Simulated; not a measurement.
Input file:

```yaml
crystal:
  periodic: [false, false, false]
  atoms:
    - {symbol: F, position_ang: [0.000000, 0.422766, 1.742822]}
    - {symbol: S, position_ang: [0.000000, 0.166918, -1.408718]}
    - {symbol: Si, position_ang: [0.000000, -0.476548, 0.429393]}
basis:
  gaussian: {orbitals: 6-31G}
total_charge: 1
magnetization: {spin_polarized: false, initial_magnetization: 2}
correlation: {method: fic_mrcisd_q, electrons: outside_noble_gas, active_space: {window: {electrons: 4, orbitals: 4}, places: [1, 2]}}
```

```sh
$ dft run in.yaml --threads 1 --pin off --events-out ev --progress --plain --max-ram 2393MiB
```

Question: One thing in this input was set wrong on purpose, beside settings that are merely unusual. What is the gravest fault, and what does the program do?

Answer: Two definitions of the active space. How the run ends: refused.
```
Error: invalid value for `correlation.active_space`: name one of window, places and ras
```

Time and hardware: the calculation behind this (3 atoms in its input) lasted 0.03 s of wall time on one thread of AMD EPYC. The host was shared, so the time is rough. The program was a development build.
